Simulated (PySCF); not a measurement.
**BH2Cl (SMILES [H]B([H])Cl) at 6 levels**

Aim: a comparison of 6 runs (B3LYP/STO-3G, M06-2X/STO-3G, UPBE0/STO-3G, CCSD(T)/STO-3G, UCCSD(T)/STO-3G, FCI/STO-3G) of BH2Cl. The job is set up through a Python script.

The calculation is run with PySCF 2.14.0.

3 further runs of the same task are left out: 3 set aside as unsound or not needed.

## Step 1: The molecule

BH2Cl has 4 atoms, charge 0, and is taken as a singlet. SMILES: `[H]B([H])Cl`. The B1–H3 distance was set to 1.758 Å, away from the relaxed value. At this shape a bond of the SMILES string is far longer than usual.

Bond lengths: B1–Cl4 1.673 Å, B1–H2 1.172 Å. Angles: H2–B1–Cl4 119.1°. A long bond or contact: B1–H3 1.758 Å.

## Step 2: The energy at B3LYP/STO-3G (run 1)

input.py reads:

```python
from pyscf import gto, dft

mol = gto.M(
    atom=[
    ('B', (0.360050, -0.394201, 0.008861)),
    ('H', (1.530830, -0.437901, 0.024811)),
    ('H', (-0.512130, 1.131590, -0.018950)),
    ('Cl', (-0.506540, -1.825361, 0.013101)),
],
    max_memory=1860,
    basis='sto-3g',
    verbose=3,
)

ks = dft.RKS(mol)
ks.xc = 'b3lyp'
ks.conv_tol = 1e-10
ks.grids.level = 5
ks.kernel()
if not ks.converged:
    ks = ks.newton().run(ks.mo_coeff, ks.mo_occ)

e_tot = ks.e_tot
print('E = %.10f Eh' % e_tot)
```

Command:

```bash
$ OMP_NUM_THREADS=1 python input.py
```

Log:

```text
converged SCF energy = -480.840805625595
E = -480.8408056256 Eh
```

Wall time 2 s (1 thread of Arm Neoverse V1, shared host); peak memory 0.18 GiB.

## Step 3: The energy at M06-2X/STO-3G (run 2)

input.py reads:

```python
from pyscf import gto, dft

mol = gto.M(
    atom='''
B      0.680396    -0.744932     0.016745
H      2.892849    -0.827513     0.046886
H     -0.967785     2.138395    -0.035810
Cl    -0.957222    -3.449432     0.024757
''',
    verbose=3,
    max_memory=1860,
    unit='bohr',
    basis='sto-3g',
    charge=0,
)

mf = dft.RKS(mol, xc='m06-2x')
mf.grids.level = 5
mf.conv_tol = 1e-10
mf.kernel()
if not mf.converged:
    mf = mf.newton().run(mf.mo_coeff, mf.mo_occ)

etot = mf.e_tot
print('Final energy', etot)
```

Command:

```bash
$ OMP_NUM_THREADS=1 python input.py
```

Log:

```text
converged SCF energy = -480.851174578132
Final energy -480.8511745781319
```

It took 2.5 s on 1 thread of Arm Neoverse V1, shared host; peak memory 0.18 GiB.

Runs 3 to 4 aren't shown in full; the table further down has their settings and results.

## Step 4: A single-point energy at UCCSD(T)/STO-3G (run 5)

run.py reads:

```python
from pyscf import gto, scf, cc

molecule = gto.M(
    atom='''
B      0.680396    -0.744932     0.016745
H      2.892849    -0.827513     0.046886
H     -0.967785     2.138395    -0.035810
Cl    -0.957222    -3.449432     0.024757
''',
    charge=0,
    unit='bohr',
    max_memory=1860,
    spin=0,
    basis='sto-3g',
    verbose=4,
)

mf = scf.UHF(molecule)
mf.conv_tol = 1e-10
mf.kernel()
if not mf.converged:
    mf = mf.newton().run(mf.mo_coeff, mf.mo_occ)
for _ in range(3):
    mo, _, stable, _ = mf.stability(return_status=True)
    if stable:
        break
    mf.kernel(mf.make_rdm1(mo, mf.mo_occ))

mycc = cc.CCSD(mf, frozen=6)
mycc.kernel()
e_t = mycc.ccsd_t()
etot = mycc.e_tot + e_t
print('E = %.10f Eh' % etot)
```

Command:

```bash
$ OMP_NUM_THREADS=1 python run.py
```

Log:

```text
PySCF version 2.14.0

[... 92 lines left out ...]
converged SCF energy = -480.00785199863  <S^2> = 9.6953556e-12  2S+1 = 1
[... 76 lines left out ...]
converged SCF energy = -480.008315714758  <S^2> = 0.097254103  2S+1 = 1.1785654
[... 14 lines left out ...]
Init t2, MP2 energy = -0.055337246824493
[... 13 lines left out ...]
UCCSD converged
[... 2 lines left out ...]
E = -480.0979142318 Eh
```

It took 0.92 s on 1 thread of Arm Neoverse V1, shared host; peak memory 0.12 GiB.

## Step 5: The energy at FCI/STO-3G (run 6)

calc.py reads:

```python
from pyscf import gto, mcscf
from pyscf import fci

mol = gto.M(
    atom=[
    ('B', (0.360050, -0.394201, 0.008861)),
    ('H', (1.530830, -0.437901, 0.024811)),
    ('H', (-0.512130, 1.131590, -0.018950)),
    ('Cl', (-0.506540, -1.825361, 0.013101)),
],
    max_memory=1860,
    verbose=3,
    charge=0,
    basis='sto-3g',
    spin=0,
)

mf = mol.RHF()
mf.conv_tol = 1e-10
mf.kernel()
if not mf.converged:
    mf = mf.newton().run(mf.mo_coeff, mf.mo_occ)

cas = mcscf.CASCI(mf, mf.mo_coeff.shape[-1] - 6, (mol.nelec[0] - 6, mol.nelec[1] - 6))  # full CI above the frozen core
cas.fcisolver = fci.direct_spin0.FCI(mol)  # even spin states alone
cas.kernel()
print('<S^2> = %.4f' % cas.fcisolver.spin_square(cas.ci, cas.ncas, cas.nelecas)[0])
e_tot = cas.e_tot
print('E(%s) = %.9f' % ('FCI', e_tot))
```

Command:

```bash
$ OMP_NUM_THREADS=1 python calc.py
```

Log:

```text
converged SCF energy = -480.007851972502
CASCI E = -480.098372447027  E(CI) = -30.1746287696205  S^2 = 0.0000000
<S^2> = 0.0000
E(FCI) = -480.098372447
```

Run time: 1 s. Hardware: 1 thread of Arm Neoverse V1, shared host; peak memory 0.12 GiB.

## Step 6: The series

```
run            level  follow instability  integration grid  energy (Eh)  dipole moment (D) of the reference  HOMO energy (eV)  LUMO energy (eV)  wall time
  1     B3LYP/STO-3G                   –                 5  -480.840806                                0.54             -6.05              0.52        2 s
  2    M06-2X/STO-3G                   –                 5  -480.851175                                0.70             -7.44              1.92      2.5 s
  3     UPBE0/STO-3G                 yes                 5  -480.665450                                0.60             -6.25              0.78      6.3 s
  4   CCSD(T)/STO-3G                   –                 –  -480.097940                                1.03             -9.23              5.83      0.7 s
  5  UCCSD(T)/STO-3G                 yes                 –  -480.097914                                1.05             -8.93              5.61     0.92 s
  6       FCI/STO-3G                   –                 –  -480.098372                                1.03             -9.23              5.83        1 s
```

## Step 7: Summary of results

| quantity | value |
| --- | --- |
| run 6: total energy | -480.09837 Eh |
| run 6: dipole moment (Hartree–Fock density) | 1.03 D |
| run 6: HOMO energy (Hartree–Fock orbitals) | -9.23 eV |
| run 6: LUMO energy (Hartree–Fock orbitals) | 5.83 eV |
| run 6: HOMO–LUMO gap (Hartree–Fock orbitals) | 15.06 eV |
| run 6: correlation energy (6 core orbitals frozen) | -90.5 mEh |

In words: Against full CI in this basis: CCSD(T) +0.4 mEh; UCCSD(T) +0.5 mEh. Over runs 1, 2, 3 the dipole moment (its size) runs from 0.54 D (B3LYP/STO-3G) to 0.70 D (M06-2X/STO-3G). Over runs 1, 2, 3 the HOMO–LUMO gap runs from 6.57 eV (B3LYP/STO-3G) to 9.36 eV (M06-2X/STO-3G). Totals of different functionals can't be ranked against each other. In runs 1, 2, 3, 4, 5, 6 the basis is minimal, so the values are rough. All runs together took 14 s, the longest 6.3 s.
